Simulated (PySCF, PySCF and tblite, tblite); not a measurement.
**C₅H₁₀: conformers and averaged spectra**

Aim: find the conformers of C₅H₁₀ (`C=CC(C)C`), weigh them, and average their properties.

Programs: PySCF 2.14.0 with density-fitted response routines of our own, and tblite 0.8.0. All values are computed, except where a source is named. Atoms count from 0 throughout.

## Step 1: The starting structure

15 atoms, charge 0, multiplicity 1; geometry from: MMFF94s geometry.

Bonds of the start (Å): C0–C1 1.34, C0–H5 1.07, C0–H6 1.09, C1–C2 1.49, C1–H7 1.10, C2–C3 1.54, C2–C4 1.53, C2–H8 1.10, C3–H10 1.10, C3–H11 1.09, C3–H9 1.09, C4–H12 1.09, C4–H13 1.09, C4–H14 1.10.

## Step 2: GFN2-xTB relaxation, conformer 1

What the job is given:

```
{"job": {"xc": "GFN2-xTB", "basis": "xTB", "kind": "relax"}, "charge": 0, "multiplicity": 1}
C      2.210900     0.440400    -0.347600
C      1.092500     0.111000     0.321300
C     -0.267600     0.014400    -0.281300
C     -1.222600     1.021900     0.377600
C     -0.821700    -1.406700    -0.154300
H      3.161000     0.489600     0.148500
H      2.174300     0.681500    -1.409800
H      1.188600    -0.115100     1.397000
H     -0.217400     0.265500    -1.350800
H     -0.852800     2.038300     0.287400
H     -1.339600     0.802200     1.453900
H     -2.219400     0.970800    -0.071000
H     -0.163600    -2.120900    -0.649400
H     -0.915600    -1.710400     0.883700
H     -1.811400    -1.474700    -0.627100
```

Started as:

```bash
$ OMP_NUM_THREADS=1 python ens_run.py task.json out
```

This one command runs the whole study; its stages follow in the order run.

The program printed:

```text
step      E/eV     max force
  0    -429.14461    1.494
  1    -429.16982    1.207
  2    -429.18265    0.267
  3    -429.18549    0.167
  4    -429.18835    0.118
  5    -429.18932    0.115
  6    -429.19040    0.109
  7    -429.19128    0.080
  8    -429.19198    0.053
  9    -429.19240    0.050
 10    -429.19269    0.047
 11    -429.19295    0.039
 12    -429.19295    0.039
 13    -429.19307    0.033
 14    -429.19323    0.032
 15    -429.19329    0.033
 16    -429.19336    0.022
 17    -429.19344    0.021
 18    -429.19348    0.020
 19    -429.19353    0.018
 20    -429.19356    0.019
 21    -429.19360    0.020
 22    -429.19363    0.018
 23    -429.19367    0.014
 24    -429.19369    0.011
 25    -429.19370    0.010
 26    -429.19371    0.009
 27    -429.19371    0.008
 28    -429.19372    0.008
 29    -429.19373    0.007
 30    -429.19373    0.006
 31    -429.19374    0.005
 32    -429.19374    0.004
```

Gain 0.049 eV; displacement 0.03 Å root mean square.

**GFN2-xTB relaxation, conformer 2**

What the job is given:

```
{"job": {"xc": "GFN2-xTB", "basis": "xTB", "kind": "relax"}, "charge": 0, "multiplicity": 1}
C      1.958100     0.174200     0.792400
C      1.149400     0.438300    -0.263700
C     -0.201200    -0.156700    -0.537700
C     -1.254400     0.973700    -0.587200
C     -0.665700    -1.256800     0.427500
H      2.911100     0.663800     0.879700
H      1.672700    -0.507900     1.580600
H      1.526200     1.143700    -0.996400
H     -0.153700    -0.601100    -1.542400
H     -0.987000     1.733700    -1.306800
H     -1.356300     1.450700     0.396700
H     -2.239700     0.569300    -0.859600
H     -1.637300    -1.661600     0.117400
H      0.055000    -2.085300     0.433300
H     -0.781500    -0.870000     1.444700
```

The program printed:

```text
step      E/eV     max force
  0    -429.07724    2.194
  1    -429.10095    1.881
  2    -429.12895    0.263
  3    -429.13271    0.222
  4    -429.13916    0.146
  5    -429.14056    0.128
  6    -429.14340    0.087
  7    -429.14419    0.056
  8    -429.14464    0.057
  9    -429.14492    0.057
 10    -429.14547    0.079
 11    -429.14616    0.095
 12    -429.14694    0.074
 13    -429.14753    0.051
 14    -429.14793    0.043
 15    -429.14821    0.038
 16    -429.14821    0.038
 17    -429.14831    0.025
 18    -429.14843    0.044
 19    -429.14849    0.039
 20    -429.14855    0.028
 21    -429.14860    0.016
 22    -429.14862    0.016
 23    -429.14864    0.012
 24    -429.14865    0.011
 25    -429.14867    0.011
 26    -429.14868    0.012
 27    -429.14869    0.009
 28    -429.14870    0.005
 29    -429.14870    0.007
 30    -429.14871    0.011
 31    -429.14872    0.011
 32    -429.14873    0.006
 33    -429.14873    0.006
 34    -429.14874    0.006
 35    -429.14874    0.008
 36    -429.14875    0.007
 37    -429.14875    0.005
 38    -429.14875    0.004
 39    -429.14876    0.005
 40    -429.14876    0.005
 41    -429.14876    0.004
```

Gain 0.072 eV; displacement 0.04 Å root mean square.

## Step 3: DFT optimisation, start 1: PBE0-D3(BJ)/def2-SVP

What the job is given:

```
{"job": {"kind": "geom", "xc": "PBE0", "basis": "def2-SVP", "d3": "d3bj", "grid": 1, "maxiter": 40}, "charge": 0, "multiplicity": 1}
C      2.186033     0.438527    -0.338108
C      1.089002     0.109664     0.316351
C     -0.276733     0.020987    -0.295674
C     -1.218184     1.015495     0.386511
C     -0.816912    -1.403807    -0.158196
H      3.148270     0.489900     0.143155
H      2.168259     0.672391    -1.390482
H      1.131816    -0.120715     1.373506
H     -0.207736     0.272122    -1.359447
H     -0.837130     2.029438     0.286789
H     -1.310550     0.785031     1.445914
H     -2.207737     0.970749    -0.062951
H     -0.151107    -2.111459    -0.647147
H     -0.900034    -1.678261     0.891434
H     -1.801670    -1.482072    -0.613567
```

The program printed:

```text
step      E/eV     max force
  0     -5337.56547   0.7963
  1     -5337.61532   0.1569
  2     -5337.61597   0.0067
```

Wall time 14 s (1 thread of Arm Neoverse V1, shared host); peak memory 0.49 GiB.

The energy fell by 0.051 eV, and the atoms moved 0.02 Å (root mean square).

## Step 4: DFT optimisation, start 2: PBE0-D3(BJ)/def2-SVP

What the job is given:

```
{"job": {"kind": "geom", "xc": "PBE0", "basis": "def2-SVP", "d3": "d3bj", "grid": 1, "maxiter": 40}, "charge": 0, "multiplicity": 1}
C      1.910554     0.163507     0.782009
C      1.139876     0.425784    -0.256263
C     -0.211547    -0.160491    -0.552092
C     -1.247155     0.968787    -0.584565
C     -0.639707    -1.244856     0.431214
H      2.864486     0.647817     0.908966
H      1.636811    -0.540316     1.548637
H      1.471173     1.147687    -0.993817
H     -0.162994    -0.602492    -1.556527
H     -0.964609     1.731160    -1.307167
H     -1.321578     1.435311     0.395531
H     -2.225670     0.580573    -0.858118
H     -1.602757    -1.655374     0.135315
H      0.086059    -2.054313     0.451261
H     -0.737355    -0.834793     1.433705
```

The program printed:

```text
step      E/eV     max force
  0     -5337.56386   0.8540
  1     -5337.61138   0.1021
  2     -5337.61144   0.1015
  3     -5337.61287   0.0486
  4     -5337.61274   0.0405
  5     -5337.61296   0.0051
```

Wall time 28 s (1 thread of Arm Neoverse V1, shared host); peak memory 0.48 GiB.

Gain 0.049 eV; displacement 0.05 Å root mean square.

## Step 5: Shieldings, conformer 1: wB97X-D/pcSseg-1 in chloroform

What the job is given:

```
{"job": {"xc": "wB97X-D", "basis": "pcSseg-1", "solvent": "chloroform", "kind": "nmr", "pop": true}, "charge": 0, "multiplicity": 1}
C      2.206384     0.440952    -0.343795
C      1.094960     0.112605     0.315306
C     -0.280414     0.018019    -0.279384
C     -1.225455     1.019955     0.383742
C     -0.820636    -1.407418    -0.164613
H      3.177267     0.488925     0.156789
H      2.185665     0.675283    -1.413657
H      1.159792    -0.115485     1.388953
H     -0.201762     0.273169    -1.351142
H     -0.855483     2.050313     0.275766
H     -1.326199     0.810672     1.461706
H     -2.231872     0.967540    -0.060328
H     -0.157987    -2.127463    -0.667177
H     -0.906738    -1.710874     0.891953
H     -1.821936    -1.488204    -0.616032
```

The program printed:

```text
coarse grid: 11632 points
cycle   1  E = -196.3913466781  dE =  4.206e-01  |g| = 2.429e-01  |ddm| = 3.124e+00
cycle   2  E = -196.4044987510  dE = -1.315e-02  |g| = 1.412e-01  |ddm| = 3.209e-01
cycle   3  E = -196.4094909921  dE = -4.992e-03  |g| = 2.046e-02  |ddm| = 1.100e-01
cycle   4  E = -196.4096314553  dE = -1.405e-04  |g| = 4.473e-03  |ddm| = 3.043e-02
cycle   5  E = -196.4096367728  dE = -5.318e-06  |g| = 1.389e-03  |ddm| = 5.168e-03
final grid: 109760 points
cycle   6  E = -196.4432813358  dE = -1.912e-04  |g| = 3.377e-03  |ddm| = 3.859e-02
cycle   7  E = -196.4432845160  dE = -3.180e-06  |g| = 1.829e-03  |ddm| = 8.123e-03
cycle   8  E = -196.4432852650  dE = -7.491e-07  |g| = 6.234e-04  |ddm| = 2.002e-03
cycle   9  E = -196.4432853862  dE = -1.212e-07  |g| = 1.282e-04  |ddm| = 1.099e-03
cycle  10  E = -196.4432853905  dE = -4.277e-09  |g| = 6.007e-05  |ddm| = 1.911e-04
cycle  11  E = -196.4432853915  dE = -1.020e-09  |g| = 6.321e-06  |ddm| = 9.021e-05
cycle  12  E = -196.4432853915  dE = -2.740e-11  |g| = 2.232e-06  |ddm| = 2.156e-05
converged SCF energy = -196.4432853915

GIAO shielding tensors (ppm)
atom      isotropic    diamagn.    paramagn.     s11        s22        s33       span
  0 C       64.569     254.676    -190.106    -48.449     87.101    155.056    203.505
  1 C       26.632     258.065    -231.433   -102.609     39.144    143.361    245.970
  2 C      147.609     244.284     -96.675    139.857    141.952    161.016     21.159
  3 C      160.210     247.625     -87.415    143.887    153.062    183.682     39.794
  4 C      160.150     247.637     -87.487    143.650    153.130    183.671     40.021
  5 H       26.180      29.101      -2.921     23.331     24.989     30.221      6.890
  6 H       25.985      31.333      -5.348     22.555     25.242     30.159      7.604
  7 H       25.440      32.353      -6.913     22.583     25.062     28.674      6.091
  8 H       29.369      32.956      -3.587     27.207     27.351     33.549      6.342
  9 H       30.353      30.069       0.283     26.262     28.197     36.599     10.337
 10 H       30.460      30.522      -0.062     27.293     28.646     35.440      8.147
 11 H       30.274      29.986       0.288     26.389     27.863     36.570     10.181
 12 H       30.356      30.080       0.276     26.264     28.210     36.594     10.330
 13 H       30.460      30.527      -0.067     27.295     28.648     35.437      8.141
 14 H       30.272      29.992       0.279     26.390     27.857     36.568     10.178
```

Run time: 14 s. Hardware: 1 thread of Arm Neoverse V1, shared host; peak memory 0.79 GiB.

Key values: HOMO -9.27 eV, LUMO 2.27 eV; dipole 0.45 D.

## Step 6: Single-point energy, conformer 1: PBE0/def2-TZVP in chloroform

Changed since step 5:

```diff
@@ -1,2 +1,2 @@
-{"job": {"xc": "wB97X-D", "basis": "pcSseg-1", "solvent": "chloroform", "kind": "nmr", "pop": true}, "charge": 0, "multiplicity": 1}
+{"job": {"xc": "PBE0", "basis": "def2-TZVP", "solvent": "chloroform", "kind": "sp"}, "charge": 0, "multiplicity": 1}
 C      2.206384     0.440952    -0.343795
```

The program printed:

```text
coarse grid: 11632 points
cycle   1  E = -196.3227957938  dE =  2.360e-01  |g| = 3.993e-01  |ddm| = 2.568e+00
cycle   2  E = -196.3195606105  dE =  3.235e-03  |g| = 4.209e-01  |ddm| = 6.343e-01
cycle   3  E = -196.3663144522  dE = -4.675e-02  |g| = 3.199e-02  |ddm| = 3.504e-01
cycle   4  E = -196.3663413682  dE = -2.692e-05  |g| = 3.046e-02  |ddm| = 3.920e-02
cycle   5  E = -196.3665693969  dE = -2.280e-04  |g| = 4.344e-03  |ddm| = 1.953e-02
cycle   6  E = -196.3665735083  dE = -4.111e-06  |g| = 1.391e-03  |ddm| = 3.179e-03
final grid: 109760 points
cycle   7  E = -196.3547007497  dE = -6.513e-05  |g| = 8.063e-03  |ddm| = 6.218e-02
cycle   8  E = -196.3546968789  dE =  3.871e-06  |g| = 8.905e-03  |ddm| = 1.287e-02
cycle   9  E = -196.3547171559  dE = -2.028e-05  |g| = 6.593e-04  |ddm| = 6.653e-03
cycle  10  E = -196.3547172321  dE = -7.625e-08  |g| = 3.642e-04  |ddm| = 6.154e-04
cycle  11  E = -196.3547172639  dE = -3.180e-08  |g| = 8.413e-05  |ddm| = 2.575e-04
cycle  12  E = -196.3547172655  dE = -1.587e-09  |g| = 2.215e-05  |ddm| = 6.639e-05
cycle  13  E = -196.3547172656  dE = -1.221e-10  |g| = 1.738e-06  |ddm| = 1.854e-05
converged SCF energy = -196.3547172656
```

Run time: 10 s. Hardware: 1 thread of Arm Neoverse V1, shared host; peak memory 0.88 GiB.

This run: HOMO -7.37 eV, LUMO 0.37 eV; dipole 0.49 D.

## Step 7: Shieldings, conformer 2: wB97X-D/pcSseg-1 in chloroform

What the job is given:

```
{"job": {"xc": "wB97X-D", "basis": "pcSseg-1", "solvent": "chloroform", "kind": "nmr", "pop": false}, "charge": 0, "multiplicity": 1}
C      1.945697     0.137655     0.776644
C      1.137073     0.440550    -0.239947
C     -0.217204    -0.145800    -0.529950
C     -1.264514     0.967204    -0.610749
C     -0.640755    -1.235498     0.443386
H      2.911311     0.635682     0.896216
H      1.684759    -0.614619     1.525947
H      1.464219     1.208642    -0.953324
H     -0.149073    -0.598693    -1.538586
H     -0.975918     1.742558    -1.337402
H     -1.386729     1.456262     0.369055
H     -2.243871     0.567102    -0.915960
H     -1.617691    -1.653159     0.156824
H      0.084767    -2.062597     0.469323
H     -0.736483    -0.837297     1.466611
```

The program printed:

```text
coarse grid: 11632 points
cycle   1  E = -196.3886695125  dE =  4.361e-01  |g| = 2.469e-01  |ddm| = 3.160e+00
cycle   2  E = -196.4016418144  dE = -1.297e-02  |g| = 1.523e-01  |ddm| = 3.364e-01
cycle   3  E = -196.4073649337  dE = -5.723e-03  |g| = 2.139e-02  |ddm| = 1.152e-01
cycle   4  E = -196.4075110477  dE = -1.461e-04  |g| = 6.833e-03  |ddm| = 3.265e-02
cycle   5  E = -196.4075223472  dE = -1.130e-05  |g| = 1.838e-03  |ddm| = 6.000e-03
cycle   6  E = -196.4075234011  dE = -1.054e-06  |g| = 5.402e-04  |ddm| = 2.455e-03
final grid: 109760 points
cycle   7  E = -196.4425002279  dE = -1.668e-04  |g| = 3.308e-03  |ddm| = 3.843e-02
cycle   8  E = -196.4425033351  dE = -3.107e-06  |g| = 1.996e-03  |ddm| = 8.031e-03
cycle   9  E = -196.4425042460  dE = -9.108e-07  |g| = 4.908e-04  |ddm| = 1.852e-03
cycle  10  E = -196.4425043282  dE = -8.226e-08  |g| = 1.617e-04  |ddm| = 1.028e-03
cycle  11  E = -196.4425043349  dE = -6.627e-09  |g| = 4.463e-05  |ddm| = 1.743e-04
cycle  12  E = -196.4425043355  dE = -6.302e-10  |g| = 1.034e-05  |ddm| = 8.502e-05
converged SCF energy = -196.4425043355

GIAO shielding tensors (ppm)
atom      isotropic    diamagn.    paramagn.     s11        s22        s33       span
  0 C       66.297     255.512    -189.214    -47.780     78.351    168.321    216.101
  1 C       28.064     257.429    -229.365    -99.743     36.182    147.752    247.495
  2 C      152.332     245.383     -93.051    141.497    155.778    159.721     18.225
  3 C      160.524     248.088     -87.564    146.092    151.446    184.035     37.943
  4 C      165.682     248.309     -82.627    153.901    160.670    182.474     28.573
  5 H       26.069      28.987      -2.918     23.730     24.921     29.556      5.826
  6 H       26.112      32.124      -6.012     23.042     24.484     30.809      7.767
  7 H       25.063      31.820      -6.758     22.935     24.039     28.214      5.279
  8 H       29.293      31.397      -2.104     25.967     26.939     34.974      9.007
  9 H       30.089      30.100      -0.011     25.982     27.794     36.490     10.509
 10 H       30.765      30.642       0.122     27.412     29.019     35.863      8.451
 11 H       30.233      29.949       0.284     26.016     28.107     36.577     10.562
 12 H       30.286      30.027       0.258     26.044     28.460     36.352     10.308
 13 H       30.124      30.768      -0.644     26.007     27.750     36.616     10.608
 14 H       30.531      31.469      -0.938     27.736     28.251     35.604      7.868
```

Wall time 13 s (1 thread of Arm Neoverse V1, shared host); peak memory 0.82 GiB.

Key values: HOMO -9.24 eV, LUMO 2.28 eV; dipole 0.54 D.

## Step 8: Single-point energy, conformer 2: PBE0/def2-TZVP in chloroform

Changed since step 7:

```diff
@@ -1,2 +1,2 @@
-{"job": {"xc": "wB97X-D", "basis": "pcSseg-1", "solvent": "chloroform", "kind": "nmr", "pop": false}, "charge": 0, "multiplicity": 1}
+{"job": {"xc": "PBE0", "basis": "def2-TZVP", "solvent": "chloroform", "kind": "sp"}, "charge": 0, "multiplicity": 1}
 C      1.945697     0.137655     0.776644
```

The program printed:

```text
coarse grid: 11632 points
cycle   1  E = -196.3209248619  dE =  2.469e-01  |g| = 4.053e-01  |ddm| = 2.576e+00
cycle   2  E = -196.3152735132  dE =  5.651e-03  |g| = 4.375e-01  |ddm| = 6.281e-01
cycle   3  E = -196.3656068413  dE = -5.033e-02  |g| = 2.533e-02  |ddm| = 3.438e-01
cycle   4  E = -196.3656716114  dE = -6.477e-05  |g| = 1.966e-02  |ddm| = 3.285e-02
cycle   5  E = -196.3657602801  dE = -8.867e-05  |g| = 4.876e-03  |ddm| = 1.405e-02
cycle   6  E = -196.3657658322  dE = -5.552e-06  |g| = 1.470e-03  |ddm| = 3.606e-03
final grid: 109760 points
cycle   7  E = -196.3541342714  dE = -8.127e-05  |g| = 8.169e-03  |ddm| = 9.008e-02
cycle   8  E = -196.3541302864  dE =  3.985e-06  |g| = 9.069e-03  |ddm| = 1.349e-02
cycle   9  E = -196.3541510278  dE = -2.074e-05  |g| = 5.286e-04  |ddm| = 6.327e-03
cycle  10  E = -196.3541510753  dE = -4.749e-08  |g| = 2.852e-04  |ddm| = 6.083e-04
cycle  11  E = -196.3541510937  dE = -1.835e-08  |g| = 8.886e-05  |ddm| = 2.459e-04
cycle  12  E = -196.3541510955  dE = -1.806e-09  |g| = 2.753e-05  |ddm| = 7.747e-05
cycle  13  E = -196.3541510956  dE = -1.824e-10  |g| = 3.307e-06  |ddm| = 2.132e-05
converged SCF energy = -196.3541510956
```

Wall time 10 s (1 thread of Arm Neoverse V1, shared host); peak memory 0.88 GiB.

This run: HOMO -7.34 eV, LUMO 0.38 eV; dipole 0.60 D.

(Continued in part 2 of 3.)
